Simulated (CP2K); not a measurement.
# CH6Si (methylsilane): a chain of runs, part 2 of 2

CP2K 2026.2.

### Step 4. A single-point energy at RPA@PBE/ccGRB-D (density fitting, core potential, minimax 1, ngrids 3, quadrature points 10) (run 3)

molecule.inp reads:

```
&FORCE_EVAL
 METHOD Quickstep
 &DFT
  BASIS_SET_FILE_NAME BASIS_ccGRB_UZH
  POTENTIAL_FILE_NAME POTENTIAL_UZH
  AUTO_BASIS RI_AUX MEDIUM
  SORT_BASIS EXP
  &QS
   METHOD GPW
   EPS_DEFAULT 1.0E-10
  &END QS
  &MGRID
   CUTOFF 400
   REL_CUTOFF 50
   NGRIDS 3
  &END MGRID
  &POISSON
   PERIODIC NONE
   POISSON_SOLVER WAVELET
  &END POISSON
  &SCF
   SCF_GUESS ATOMIC
   EPS_SCF 1.0E-06
   MAX_SCF 40
   &OT
    MINIMIZER DIIS
    PRECONDITIONER FULL_ALL
   &END OT
   &OUTER_SCF
    EPS_SCF 1.0E-06
    MAX_SCF 5
   &END OUTER_SCF
  &END SCF
  &XC
   &XC_FUNCTIONAL PBE
   &END XC_FUNCTIONAL
   &WF_CORRELATION
    &RI_RPA
     QUADRATURE_POINTS 10
     MINIMAX_QUADRATURE T
     &HF
      FRACTION 1
      &SCREENING
       EPS_SCHWARZ 1.0E-09
      &END SCREENING
      &MEMORY
       MAX_MEMORY 1050
      &END MEMORY
     &END HF
    &END RI_RPA
    MEMORY 900
    &INTEGRALS
     ERI_METHOD OS
    &END INTEGRALS
    &LOW_SCALING
    &END LOW_SCALING
   &END WF_CORRELATION
  &END XC
  &PRINT
   &MOMENTS
    PERIODIC F
    REFERENCE COM
    MAX_MOMENT 1
   &END MOMENTS
   &MO_CUBES
    NLUMO 3
    NHOMO -1
    WRITE_CUBE F
   &END MO_CUBES
   &HIRSHFELD OFF
   &END HIRSHFELD
  &END PRINT
 &END DFT
 &SUBSYS
  &CELL
   ABC 10.4 10.4 10.4
   PERIODIC NONE
  &END CELL
  &COORD
   C      4.839090     5.612760     4.195590
   Si     5.187420     5.152320     6.001350
   H      3.787370     5.489520     3.952880
   H      5.408820     4.988670     3.512430
   H      5.103890     6.647040     3.993920
   H      4.400610     6.013140     6.887570
   H      6.612630     5.333590     6.286480
   H      4.819850     3.752960     6.230030
  &END COORD
  &KIND C
   BASIS_SET ccGRB-D-q4
   POTENTIAL GTH-PBE-q4
  &END KIND
  &KIND Si
   BASIS_SET ccGRB-D-q4
   POTENTIAL GTH-PBE-q4
  &END KIND
  &KIND H
   BASIS_SET ccGRB-D-q1
   POTENTIAL GTH-PBE-q1
  &END KIND
 &END SUBSYS
&END FORCE_EVAL
&GLOBAL
 PROJECT_NAME molecule
 RUN_TYPE ENERGY
 PRINT_LEVEL MEDIUM
&END GLOBAL
```

On the command line:

```console
$ OMP_NUM_THREADS=1 cp2k.psmp molecule.inp > molecule.out
```

The program printed, cut to the lines that bear on the results:

```text
CP2K| version string:                                       CP2K version 2026.2
[...]
 GLOBAL| Method name                                                        CP2K
[...]
 GLOBAL| Run type                                                         ENERGY
[...]
 DFT| Spin restricted Kohn-Sham (RKS) calculation                            RKS
 DFT| Multiplicity                                                             1
[...]
 DFT| Charge                                                                   0
[...]
 FUNCTIONAL| PBE:
 QS| Method:                                                                 GPW
[...]
 QS| Density cutoff [a.u.]:                                                200.0
[...]
 QS| Relative density cutoff [a.u.]:                                        25.0
[...]
                             - Atoms:                                          8
[...]
                             - Spherical basis functions:                     56
[...]
 Number of electrons:                                                         14
[...]
     1 OT DIIS     0.15E+00    3.0     0.22019578       -11.9349791178 -1.19E+01
[...]
    21 OT DIIS     0.15E+00    1.9     0.00000038       -13.1141418944 -1.68E-11
  *** SCF run converged in    21 steps ***
[...]
  Overlap energy of the core charge distribution:               0.00000110508008
  Self energy of the core charge distribution:                -32.02793269167362
  Core Hamiltonian energy:                                      9.18057122930815
  Hartree energy:                                              14.78566690846581
  Exchange-correlation energy:                                 -5.05244844555197
  Total energy:                                               -13.11414189437157
[...]
                     Mulliken Population Analysis
 #  Atom  Element  Kind  Atomic population                           Net charge
       1     C        1          4.208156                             -0.208156
       2     Si       2          3.859780                              0.140220
       3     H        3          0.928935                              0.071065
       4     H        3          0.928979                              0.071021
[...]
  Dipole moment [Debye]
    X= -0.1107896E+00 Y=  0.1454277E+00 Z= -0.5700150E+00  Total=      0.5986156
[...]
 HOMO - LUMO gap [eV] :    8.362349
[...]
 ENERGY| Total FORCE_EVAL ( QS ) energy [hartree]            -13.207698862241866
[...]
```

It took 49 s on 1 thread of AMD EPYC 7B13 (Zen 3), shared host; peak memory 0.85 GiB.

Runs 4 to 5 aren't shown in full; the table further down has their settings and results.

### Step 5. The energy at RPA@PBE/ccGRB-D (density fitting, core potential, minimax 1, ngrids 6, quadrature points 10) (run 6)

job.inp reads:

```
&GLOBAL
    PROJECT job
    RUN_TYPE ENERGY
    PRINT_LEVEL MEDIUM
&END GLOBAL

&FORCE_EVAL
    METHOD QS
    &DFT
        BASIS_SET_FILE_NAME BASIS_ccGRB_UZH
        POTENTIAL_FILE_NAME POTENTIAL_UZH
        AUTO_BASIS RI_AUX MEDIUM
        SORT_BASIS EXP
        &QS
            METHOD GPW
            EPS_DEFAULT 1.0E-10
        &END QS
        &MGRID
            CUTOFF 400
            REL_CUTOFF 50
            NGRIDS 6
        &END MGRID
        &POISSON
            PERIODIC NONE
            POISSON_SOLVER WAVELET
        &END POISSON
        &SCF
            SCF_GUESS ATOMIC
            EPS_SCF 1.0E-06
            MAX_SCF 40
            &OT
                MINIMIZER DIIS
                PRECONDITIONER FULL_ALL
            &END OT
            &OUTER_SCF
                EPS_SCF 1.0E-06
                MAX_SCF 5
            &END OUTER_SCF
        &END SCF
        &XC
            &XC_FUNCTIONAL PBE
            &END XC_FUNCTIONAL
            &WF_CORRELATION
                &RI_RPA
                    QUADRATURE_POINTS 10
                    MINIMAX_QUADRATURE T
                    &HF
                        FRACTION 1
                        &SCREENING
                            EPS_SCHWARZ 1.0E-09
                        &END SCREENING
                        &MEMORY
                            MAX_MEMORY 1050
                        &END MEMORY
                    &END HF
                &END RI_RPA
                MEMORY 900
                &INTEGRALS
                    ERI_METHOD OS
                &END INTEGRALS
                &LOW_SCALING
                &END LOW_SCALING
            &END WF_CORRELATION
        &END XC
        &PRINT
            &MOMENTS
                PERIODIC F
                REFERENCE COM
                MAX_MOMENT 1
            &END MOMENTS
            &MO_CUBES
                NLUMO 3
                NHOMO -1
                WRITE_CUBE F
            &END MO_CUBES
            &HIRSHFELD OFF
            &END HIRSHFELD
        &END PRINT
    &END DFT
    &SUBSYS
        &CELL
            ABC 10.4 10.4 10.4
            PERIODIC NONE
        &END CELL
        &COORD
            C      4.839090     5.612760     4.195590
            Si     5.187420     5.152320     6.001350
            H      3.787370     5.489520     3.952880
            H      5.408820     4.988670     3.512430
            H      5.103890     6.647040     3.993920
            H      4.400610     6.013140     6.887570
            H      6.612630     5.333590     6.286480
            H      4.819850     3.752960     6.230030
        &END COORD
        &KIND C
            BASIS_SET ccGRB-D-q4
            POTENTIAL GTH-PBE-q4
        &END KIND
        &KIND Si
            BASIS_SET ccGRB-D-q4
            POTENTIAL GTH-PBE-q4
        &END KIND
        &KIND H
            BASIS_SET ccGRB-D-q1
            POTENTIAL GTH-PBE-q1
        &END KIND
    &END SUBSYS
&END FORCE_EVAL
```

On the command line:

```console
$ OMP_NUM_THREADS=1 cp2k.psmp -i job.inp -o job.out
```

The program printed, cut to the lines that bear on the results:

```text
CP2K| version string:                                       CP2K version 2026.2
[...]
 GLOBAL| Method name                                                        CP2K
[...]
 GLOBAL| Run type                                                         ENERGY
[...]
 DFT| Spin restricted Kohn-Sham (RKS) calculation                            RKS
 DFT| Multiplicity                                                             1
[...]
 DFT| Charge                                                                   0
[...]
 FUNCTIONAL| PBE:
 QS| Method:                                                                 GPW
[...]
 QS| Density cutoff [a.u.]:                                                200.0
[...]
 QS| Relative density cutoff [a.u.]:                                        25.0
[...]
                             - Atoms:                                          8
[...]
                             - Spherical basis functions:                     56
[...]
 Number of electrons:                                                         14
[...]
     1 OT DIIS     0.15E+00    2.9     0.22019578       -11.9349791322 -1.19E+01
[...]
    21 OT DIIS     0.15E+00    2.5     0.00000038       -13.1141418969 -1.68E-11
  *** SCF run converged in    21 steps ***
[...]
  Overlap energy of the core charge distribution:               0.00000110508008
  Self energy of the core charge distribution:                -32.02793269167362
  Core Hamiltonian energy:                                      9.18057121324965
  Hartree energy:                                              14.78566691747896
  Exchange-correlation energy:                                 -5.05244844103676
  Total energy:                                               -13.11414189690170
[...]
                     Mulliken Population Analysis
 #  Atom  Element  Kind  Atomic population                           Net charge
       1     C        1          4.208156                             -0.208156
       2     Si       2          3.859780                              0.140220
       3     H        3          0.928935                              0.071065
       4     H        3          0.928979                              0.071021
[...]
  Dipole moment [Debye]
    X= -0.1107895E+00 Y=  0.1454277E+00 Z= -0.5700152E+00  Total=      0.5986158
[...]
 HOMO - LUMO gap [eV] :    8.362349
[...]
 ENERGY| Total FORCE_EVAL ( QS ) energy [hartree]            -13.207698865546448
[...]
```

It took 58 s on 1 thread of AMD EPYC 7B13 (Zen 3), shared host; peak memory 0.85 GiB.

### Step 6. The series

| run | level | ngrids | energy (Eh) | dipole moment (D) | HOMO energy (eV) | LUMO energy (eV) | wall time |
| --- | --- | --- | --- | --- | --- | --- | --- |
| 1 | RPA@PBE/ccGRB-D (density fitting, core potential, minimax 1, ngrids 1, quadrature points 10) | 1 | -13.207699 | 0.60 | -7.90 | 0.46 | 55 s |
| 2 | RPA@PBE/ccGRB-D (density fitting, core potential, minimax 1, ngrids 2, quadrature points 10) | 2 | -13.207699 | 0.60 | -7.90 | 0.46 | 50 s |
| 3 | RPA@PBE/ccGRB-D (density fitting, core potential, minimax 1, ngrids 3, quadrature points 10) | 3 | -13.207699 | 0.60 | -7.90 | 0.46 | 49 s |
| 4 | RPA@PBE/ccGRB-D (density fitting, core potential, minimax 1, ngrids 4, quadrature points 10) | 4 | -13.207699 | 0.60 | -7.90 | 0.46 | 49 s |
| 5 | RPA@PBE/ccGRB-D (density fitting, core potential, minimax 1, ngrids 5, quadrature points 10) | 5 | -13.207699 | 0.60 | -7.90 | 0.46 | 52 s |
| 6 | RPA@PBE/ccGRB-D (density fitting, core potential, minimax 1, ngrids 6, quadrature points 10) | 6 | -13.207699 | 0.60 | -7.90 | 0.46 | 58 s |

### Step 7. What came out

The summary covers parts 1 to 2.

| quantity | value |
| --- | --- |
| run 6, RPA@PBE/ccGRB-D: total energy | -13.20770 Eh |
| run 6, RPA@PBE/ccGRB-D: dipole moment (of the density that the program reports) | 0.60 D |
| run 6, RPA@PBE/ccGRB-D: HOMO energy (PBE Kohn–Sham orbitals) | -7.90 eV |
| run 6, RPA@PBE/ccGRB-D: LUMO energy (PBE Kohn–Sham orbitals) | 0.46 eV |
| run 6, RPA@PBE/ccGRB-D: HOMO–LUMO gap (PBE Kohn–Sham orbitals) | 8.36 eV |
| run 6, RPA@PBE/ccGRB-D: RPA correlation energy | -471.2 mEh |

What this shows: The total energy agrees within 0.001 eV over the runs. All runs together took 5.2 min, the longest 58 s.
